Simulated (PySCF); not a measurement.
**CCl2F (SMILES F[C](Cl)Cl): levels of theory compared**

Wanted: a comparison of 6 runs (UB2PLYP/STO-3G, UB3LYP/STO-3G, UM06-2X/STO-3G, UPBE/STO-3G, UPBE0/STO-3G, UCISD/STO-3G) of CCl2F. 

Program for the calculation: PySCF 2.14.0.

2 further runs of the same task are left out: 2 set aside as unsound or not needed.

**1. The system as given**

CCl2F: 4 atoms, total charge 0, spin state doublet. As SMILES, `F[C](Cl)Cl`. Geometry: relaxed at PBE0-D4/def2-TZVP.

Bond lengths: F1–C2 1.320 Å, C2–Cl3 1.708 Å, C2–Cl4 1.708 Å. Angles: F1–C2–Cl3 113.5°, F1–C2–Cl4 113.5°, Cl3–C2–Cl4 117.7°.

**2. The energy at UB2PLYP/STO-3G (run 1)**

Input file job.py:

```python
from pyscf import gto, dft, mp

mol = gto.M(
    atom='F 1.205900 -0.078500 0.647400; C -0.037200 0.107600 0.242900; Cl -0.933800 -1.339900 0.108000; Cl -0.179400 1.250500 -1.018500',
    verbose=3,
    basis='sto-3g',
    spin=1,
    max_memory=1860,
)

calc0 = dft.UKS(mol, xc='0.53*HF + 0.47*B88, 0.73*LYP')
calc0.grids.level = 5
calc0.conv_tol = 1e-10
calc0.kernel()
if not calc0.converged:
    calc0 = calc0.newton().run(calc0.mo_coeff, calc0.mo_occ)

pt = mp.MP2(calc0, frozen=12).run()
e_tot = calc0.e_tot + 0.27 * pt.e_corr
print('PT2 part  %.8f' % (0.27 * pt.e_corr))
print(f'total energy: {e_tot:.8f} hartree')
```

Run with:

```
$ OMP_NUM_THREADS=1 python job.py
```

Standard output:

```text
WARN: HOMO -0.114379285926687 >= LUMO -0.114379285926688

converged SCF energy = -1045.80659143168  <S^2> = 0.75288692  2S+1 = 2.0028848
E(UMP2) = -1045.9151801934  E_corr = -0.108588761712393
E(SCS-UMP2) = -1045.91610017422  E_corr = -0.109508742538154
PT2 part  -0.02931897
total energy: -1045.83591040 hartree
```

It took 6 s on 1 thread of Intel Xeon Platinum 8375C at 2.90GHz (Ice Lake), shared host; peak memory 0.24 GiB.

**3. A single-point energy at UB3LYP/STO-3G (run 2)**

Input file input.py:

```python
# F[C](Cl)Cl
from pyscf import gto, dft

system = gto.Mole()
system.atom = '''
F      2.278821    -0.148344     1.223409
C     -0.070298     0.203335     0.459014
Cl    -1.764626    -2.532044     0.204090
Cl    -0.339017     2.363103    -1.924686
'''
system.max_memory = 1860
system.charge = 0
system.spin = 1
system.unit = 'bohr'
system.basis = 'sto-3g'
system.verbose = 3
system.build()

mf = dft.UKS(system, xc='b3lyp')
mf.grids.level = 5
mf.conv_tol = 1e-10
mf.kernel()
if not mf.converged:
    mf = mf.newton().run(mf.mo_coeff, mf.mo_occ)

etot = mf.e_tot
print('E = %.10f Eh' % etot)
```

Run with:

```
$ OMP_NUM_THREADS=1 python input.py
```

Standard output:

```text
converged SCF energy = -1046.30665087742  <S^2> = 0.75127599  2S+1 = 2.0012756
E = -1046.3066508774 Eh
```

It took 6.6 s on 1 thread of Intel Xeon Platinum 8375C at 2.90GHz (Ice Lake), shared host; peak memory 0.24 GiB.

**4. A single-point energy at UM06-2X/STO-3G (run 3)**

Input file run.py:

```python
# F[C](Cl)Cl
from pyscf import gto, dft

mol = gto.M(
    atom='''
F        1.205900      -0.078500       0.647400
C       -0.037200       0.107600       0.242900
Cl      -0.933800      -1.339900       0.108000
Cl      -0.179400       1.250500      -1.018500
''',
    max_memory=1860,
    basis='sto-3g',
    verbose=4,
    spin=1,
)

myscf = dft.UKS(mol, xc='m06-2x')
myscf.grids.level = 5
myscf.conv_tol = 1e-10
myscf.kernel()
if not myscf.converged:
    myscf = myscf.newton().run(myscf.mo_coeff, myscf.mo_occ)

energy = myscf.e_tot
print('E = %.10f Eh' % energy)
```

Run with:

```
$ OMP_NUM_THREADS=1 python run.py
```

Standard output:

```text
PySCF version 2.14.0

[... 95 lines left out ...]
converged SCF energy = -1046.37267147256  <S^2> = 0.75239489  2S+1 = 2.0023935
E = -1046.3726714726 Eh
```

It took 8.7 s on 1 thread of Intel Xeon Platinum 8375C at 2.90GHz (Ice Lake), shared host; peak memory 0.25 GiB.

Runs 4 to 5 aren't shown in full; the table further down has their settings and results.

**5. The energy at UCISD/STO-3G (run 6)**

Input file input.py:

```python
# F[C](Cl)Cl
from pyscf import gto, scf, ci

mol = gto.Mole()
mol.atom = [
    ('F', (1.205900, -0.078500, 0.647400)),
    ('C', (-0.037200, 0.107600, 0.242900)),
    ('Cl', (-0.933800, -1.339900, 0.108000)),
    ('Cl', (-0.179400, 1.250500, -1.018500)),
]
mol.max_memory = 1860
mol.basis = 'sto-3g'
mol.spin = 1
mol.charge = 0
mol.verbose = 3
mol.build()

mf = scf.UHF(mol)
mf.conv_tol = 1e-10
mf.kernel()
if not mf.converged:
    mf = mf.newton().run(mf.mo_coeff, mf.mo_occ)

cisd = ci.CISD(mf, frozen=12)
cisd.kernel()
e_final = cisd.e_tot
print('E(%s) = %.9f' % ('CISD', e_final))
```

Run with:

```
$ OMP_NUM_THREADS=1 python input.py
```

Standard output:

```text
converged SCF energy = -1044.53621965578  <S^2> = 0.75768235  2S+1 = 2.0076676
E(UCISD) = -1044.627802104199  E_corr = -0.09158244842359876
E(CISD) = -1044.627802104
```

Run time: 0.66 s. Hardware: 1 thread of Intel Xeon Platinum 8375C at 2.90GHz (Ice Lake), shared host; peak memory 0.11 GiB.

**6. The series**

| run | level | frozen core orbitals | integration grid | energy (Eh) | dipole moment (D) of the reference | HOMO energy (eV) | LUMO energy (eV) | wall time |
| --- | --- | --- | --- | --- | --- | --- | --- | --- |
| 1 | UB2PLYP/STO-3G | 12 | 5 | -1045.835910 | 0.90 | -6.36 | 2.02 | 6 s |
| 2 | UB3LYP/STO-3G | – | 5 | -1046.306651 | 1.04 | -4.22 | -0.07 | 6.6 s |
| 3 | UM06-2X/STO-3G | – | 5 | -1046.372671 | 1.00 | -5.98 | 1.02 | 8.7 s |
| 4 | UPBE/STO-3G | – | 5 | -1045.786799 | 1.18 | -2.63 | -0.78 | 5.4 s |
| 5 | UPBE0/STO-3G | – | 5 | -1045.949752 | 1.05 | -4.62 | 0.27 | 5.7 s |
| 6 | UCISD/STO-3G | 12 | – | -1044.627802 | 0.81 | -9.20 | 5.59 | 0.66 s |

**7. Summary of results**

| quantity | value |
| --- | --- |
| run 6: total energy | -1044.62780 Eh |
| run 6: dipole moment (Hartree–Fock density) | 0.81 D |
| run 6: HOMO energy (Hartree–Fock orbitals) (highest over α and β) | -9.20 eV |
| run 6: LUMO energy (Hartree–Fock orbitals) (lowest over α and β) | 5.59 eV |
| run 6: correlation energy (12 core orbitals frozen) | -91.6 mEh |
| run 6: ⟨S²⟩ of the reference determinant | 0.758 |

**Reading.** Over runs 1, 2, 3, 4, 5 the dipole moment (its size) runs from 0.90 D (UB2PLYP/STO-3G) to 1.18 D (UPBE/STO-3G). A double hybrid's value is that of its SCF part. Totals of different functionals can't be ranked against each other. In runs 1, 2, 3, 4, 5, 6 the basis is minimal, so the values are rough. All runs together took 33 s, the longest 8.7 s.
